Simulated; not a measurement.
`NC(C=O)CF` and `CC(N)C=O` differ in one atom or group.

PBE0-D4/def2-TZVP geometries, multiplicity 1. Each molecule was computed in one conformer, which needn't be the lowest.

| property | `NC(C=O)CF` |
| --- | --- |
| HOMO energy (PBE/def2-TZVPP) / eV | -5.75 |
| LUMO energy (ωB97M-V/def2-TZVPP) / eV | 1.34 |
| HOMO energy (B3LYP/def2-TZVPP) / eV | -7.04 |
| LUMO energy (PBE/def2-TZVPP) / eV | -2.17 |
| size of the dipole moment (PBE/def2-TZVPP) / D | 2.36 |
| HOMO energy (ωB97M-V/def2-TZVPP) / eV | -9.64 |

Problem. Give the same properties after the change, and the shifts. (An estimate is asked.)

Solution. Computed: 
```json
{"property": "HOMO energy (PBE/def2-TZVPP) / eV", "`CC(N)C=O`": "-5.66", "shift": "0.09"}
{"property": "LUMO energy (ωB97M-V/def2-TZVPP) / eV", "`CC(N)C=O`": "1.57", "shift": "0.23"}
{"property": "HOMO energy (B3LYP/def2-TZVPP) / eV", "`CC(N)C=O`": "-7.00", "shift": "0.04"}
{"property": "LUMO energy (PBE/def2-TZVPP) / eV", "`CC(N)C=O`": "-1.89", "shift": "0.28"}
{"property": "size of the dipole moment (PBE/def2-TZVPP) / D", "`CC(N)C=O`": "2.96", "shift": "0.60"}
{"property": "HOMO energy (ωB97M-V/def2-TZVPP) / eV", "`CC(N)C=O`": "-9.60", "shift": "0.04"}
```

With PBE0 the HOMO rises by 0.05 eV and the LUMO rises by 0.28 eV, so the gap widens by about 0.23 eV. PBE moves the HOMO by 0.09 eV and ωB97M-V by 0.04 eV. Dipoles are sizes alone; their direction can turn.

Positive LUMOs are unbound, so they and the gaps depend on the basis.

B3LYP here is the variant with VWN-RPA as its local correlation; programs differ in this.

Wall times of runs on species here (12 atoms): PBE0-D4/def2-TZVPP single point (2 runs), 2.4 to 3.2 s each; B97M-V/def2-TZVPP single point (2 runs), 4.4 to 11 s each; wB97M-V/def2-TZVPP single point (2 runs), 6.5 to 13 s each; PBE0-D4/def2-TZVP relaxation (2 runs), 28 to 44 s each; PBE0-D4/def2-TZVP vibrational analysis (2 runs), 89 s to 3 min each. They ran on 4 threads of Intel Xeon 6975P-C (where recorded). Some hosts were shared, and the program was a development build.
